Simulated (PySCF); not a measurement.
Level of theory: PBE-D3(BJ)/def2-TZVP // B3LYP-D3(BJ)/def2-TZVP run with PySCF 2.14.0. Isolated molecules, 0 K electronic values unless said otherwise. One relaxed conformer stands for a flexible species; it need not be the lowest. 

Reference species (SMILES): `C[C](C)O` (C–C–O–H torsion 175°) (neutral, multiplicity 2).

```yaml
highest_occupied_spin_orbital: -3.23 eV
```

Changed species: `[SiH3]` (radical fragment; the reference has radical fragment).

Problem. What does the change do to the highest occupied spin orbital?

Solution. the highest occupied spin orbital decreases by 2.10 eV, to -5.33 eV.
